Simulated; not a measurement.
## A relaxation, step by step

C2H4NS, doublet, PBE0-D4/def2-TZVP. Settings:

```yaml
hamiltonian: {xc: pbe0, dispersion: d4}
relax: {f_tol: 0.005, max_steps: 200}
```

Start, a step off a saddle point along its unstable mode:

| atom | x (Å) | y (Å) | z (Å) |
| --- | --- | --- | --- |
| H1 | 1.0125 | -0.0578 | 0.4265 |
| C2 | -0.5062 | 0.8881 | -0.0615 |
| C3 | -1.2261 | -0.0218 | -0.8115 |
| N4 | -1.8442 | -0.7791 | -1.4387 |
| S5 | 1.8643 | -0.8299 | 1.1166 |
| H6 | -0.8184 | 1.0954 | 0.9543 |
| H7 | 0.1688 | 1.5907 | -0.5609 |
| H8 | 1.3493 | -1.8857 | 0.3751 |

| step | energy less the last (meV) | largest force component (eV/Å) |
| --- | --- | --- |
| 1 | 304.6 | 1.333 |
| 4 | 111.8 | 0.435 |
| 7 | 91.0 | 0.045 |
| 10 | 83.9 | 0.118 |
| 13 (rejected trial) | 158.9 | 1.551 |
| 16 | 45.6 | 0.224 |
| 19 (rejected trial) | 44.7 | 0.931 |
| 22 (rejected trial) | 23.5 | 0.543 |
| 25 | 4.5 | 0.033 |
| 28 | 2.4 | 0.153 |
| 31 (rejected trial) | 8.2 | 0.221 |
| 34 | 0.6 | 0.034 |
| 37 | 0.4 | 0.034 |
| 40 | 0.2 | 0.028 |
| 43 | 0.1 | 0.020 |
| 46 | 0.0 | 0.011 |
| 49 | 0.0 | 0.011 |
| 50 | 0.0 | 0.005 |

Step 25, positions (Å) and forces (eV/Å):

```json
{"atom": "H1", "x": "2.211", "y": "-0.847", "z": "-0.010", "Fx": "0.004", "Fy": "-0.003", "Fz": "0.024"}
{"atom": "C2", "x": "-0.878", "y": "1.264", "z": "-0.094", "Fx": "-0.006", "Fy": "-0.020", "Fz": "-0.020"}
{"atom": "C3", "x": "-1.051", "y": "0.092", "z": "-0.795", "Fx": "0.000", "Fy": "0.021", "Fz": "0.002"}
{"atom": "N4", "x": "-1.189", "y": "-0.905", "z": "-1.381", "Fx": "0.003", "Fy": "-0.020", "Fz": "-0.005"}
{"atom": "S5", "x": "1.747", "y": "-1.139", "z": "1.216", "Fx": "-0.007", "Fy": "-0.004", "Fz": "-0.033"}
{"atom": "H6", "x": "-0.285", "y": "1.251", "z": "0.811", "Fx": "0.016", "Fy": "0.012", "Fz": "0.011"}
{"atom": "H7", "x": "-1.319", "y": "2.182", "z": "-0.455", "Fx": "-0.009", "Fy": "0.007", "Fz": "0.012"}
{"atom": "H8", "x": "0.764", "y": "-1.899", "z": "0.708", "Fx": "0.000", "Fy": "0.006", "Fz": "0.009"}
```

Step 40, positions (Å) and forces (eV/Å):

```csv
atom,x,y,z,Fx,Fy,Fz
H1,2.443,-1.003,0.161,-0.009,-0.001,0.019
C2,-0.898,1.286,-0.115,0.006,0.009,0.013
C3,-1.078,0.103,-0.796,0.000,0.001,0.001
N4,-1.218,-0.905,-1.361,0.001,0.003,0.003
S5,1.680,-1.170,1.253,0.001,-0.005,-0.028
H6,-0.115,1.349,0.631,-0.021,-0.003,-0.020
H7,-1.535,2.135,-0.322,0.012,-0.010,0.003
H8,0.723,-1.795,0.549,0.010,0.007,0.009
```

Step 49, positions (Å) and forces (eV/Å):

| atom | x | y | z | Fx | Fy | Fz |
| --- | --- | --- | --- | --- | --- | --- |
| H1 | 2.483 | -0.992 | 0.205 | -0.004 | -0.001 | 0.007 |
| C2 | -0.899 | 1.286 | -0.117 | -0.001 | 0.001 | 0.001 |
| C3 | -1.101 | 0.099 | -0.784 | 0.000 | 0.000 | 0.001 |
| N4 | -1.257 | -0.914 | -1.338 | 0.000 | 0.001 | 0.000 |
| S5 | 1.666 | -1.180 | 1.253 | 0.000 | -0.003 | -0.011 |
| H6 | -0.122 | 1.339 | 0.634 | -0.001 | 0.000 | -0.002 |
| H7 | -1.512 | 2.148 | -0.343 | 0.001 | -0.002 | 0.000 |
| H8 | 0.742 | -1.786 | 0.490 | 0.005 | 0.003 | 0.004 |

Last step (50):

| atom | x (Å) | y (Å) | z (Å) |
| --- | --- | --- | --- |
| H1 | 2.4900 | -0.9946 | 0.2123 |
| C2 | -0.9004 | 1.2872 | -0.1178 |
| C3 | -1.1031 | 0.0991 | -0.7829 |
| N4 | -1.2605 | -0.9147 | -1.3345 |
| S5 | 1.6645 | -1.1825 | 1.2532 |
| H6 | -0.1220 | 1.3409 | 0.6318 |
| H7 | -1.5133 | 2.1485 | -0.3438 |
| H8 | 0.7448 | -1.7840 | 0.4816 |

The run took about 2.1 min on 4 CPU threads of an Arm Neoverse V1 (shared host).
